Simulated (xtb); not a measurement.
xtb input (GFN2-xTB):

```bash
xtb mol.xyz --gfn 2 --sp --chrg 0 --uhf 2
```
mol.xyz:
```
3

C      0.00940108     0.00315426     0.10262029
H     -0.01915108     0.98625848    -0.33929582
H     -0.03725541    -1.00518403    -0.27642595
```

End of the output:

```
         :::::::::::::::::::::::::::::::::::::::::::::::::::::
         ::                     SUMMARY                     ::
         :::::::::::::::::::::::::::::::::::::::::::::::::::::
         :: total energy              -2.937969515392 Eh    ::
         :: gradient norm              0.016677065023 Eh/a0 ::
         :: HOMO-LUMO gap             11.654416121494 eV    ::
         ::.................................................::
         :: SCC energy                -2.974576191219 Eh    ::
         :: -> isotropic ES            0.000583317745 Eh    ::
         :: -> anisotropic ES          0.000280099919 Eh    ::
         :: -> anisotropic XC          0.006143553646 Eh    ::
         :: -> dispersion             -0.000261047888 Eh    ::
         :: repulsion energy           0.036606675827 Eh    ::
         :: add. restraining           0.000000000000 Eh    ::
         :: total charge              -0.000000000000 e     ::
         :::::::::::::::::::::::::::::::::::::::::::::::::::::

           -------------------------------------------------
          |                Property Printout                |
           -------------------------------------------------

    * Orbital Energies and Occupations

         #    Occupation            Energy/Eh            Energy/eV
      -------------------------------------------------------------
         1        2.0000           -0.5651323             -15.3780
         2        2.0000           -0.4846608             -13.1883
         3        1.0000           -0.3552848              -9.6678
         4        1.0000           -0.3331041              -9.0642 (HOMO)
         5                          0.0951878               2.5902 (LUMO)
         6                          0.3392280               9.2309
      -------------------------------------------------------------
                  HL-Gap            0.4282919 Eh           11.6544 eV
             Fermi-level           -0.2694655 Eh           -7.3325 eV

     #   Z          covCN         q      C6AA      α(0)
     1   6 C        1.852    -0.157    35.639     9.643
     2   1 H        0.926     0.079     1.992     2.207
     3   1 H        0.926     0.079     1.992     2.207

 Mol. C6AA /au·bohr⁶  :         77.291942
 Mol. C8AA /au·bohr⁸  :       1756.891959
 Mol. α(0) /au        :         14.057877

Wiberg/Mayer (AO) data.
largest (>0.10) Wiberg bond orders for each atom

 ---------------------------------------------------------------------------
     #   Z sym  total        # sym  WBO       # sym  WBO       # sym  WBO
 ---------------------------------------------------------------------------
     1   6 C    1.967 --     3 H    0.984     2 H    0.984
     2   1 H    0.993 --     1 C    0.984
     3   1 H    0.993 --     1 C    0.984
 ---------------------------------------------------------------------------
Note: The following floating-point exceptions are signalling: IEEE_DENORMAL
normal termination of xtb

Topologies differ in total number of bonds
Writing topology from bond orders to xtbtopo.mol

molecular dipole:
                 x           y           z       tot (Debye)
 q only:       -0.011      -0.004      -0.122
   full:       -0.024      -0.008      -0.265       0.677
molecular quadrupole (traceless):
                xx          xy          yy          xz          yz          zz
 q only:       -0.302       0.008       0.533       0.006      -0.024      -0.231
  q+dip:       -1.056       0.026       1.709       0.036      -0.075      -0.653
   full:       -0.659       0.016       0.994       0.029      -0.042      -0.336

           -------------------------------------------------
          | TOTAL ENERGY               -2.937969515392 Eh   |
          | GRADIENT NORM               0.016677065023 Eh/α |
          | HOMO-LUMO GAP              11.654416121494 eV   |
           -------------------------------------------------

------------------------------------------------------------------------
------------------------------------------------------------------------
 total:
 SCF:
```
